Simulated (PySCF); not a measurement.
Constitutional and geometric isomers with formula C2H4O2. Isolated molecules, 0 K electronic values unless said otherwise. One relaxed conformer stands for each flexible species; it need not be the lowest. Strings in code marks are SMILES.

Method: PBE0-D3(BJ)/def2-TZVP (PySCF 2.14.0). All candidates: neutral, multiplicity 1. 

| Property | Value |
|---|---|
| HOMO–LUMO gap | 8.39 eV |
| HOMO | -8.12 eV |

Task: Which member has these values?
A) `CC(=O)O` (O–C–O–H torsion 0°)
B) `COC=O` (C–O–C–O torsion 0°)
C) `C=C(O)O` (O–C–O–H torsion -42°, O–C–O–H torsion -42°)

Result: A, `CC(=O)O` (O–C–O–H torsion 0°). The others give `C=C(O)O` (O–C–O–H torsion -42°, O–C–O–H torsion -42°): 7.29 eV, -6.67 eV; `COC=O` (C–O–C–O torsion 0°): 8.42 eV, -8.34 eV
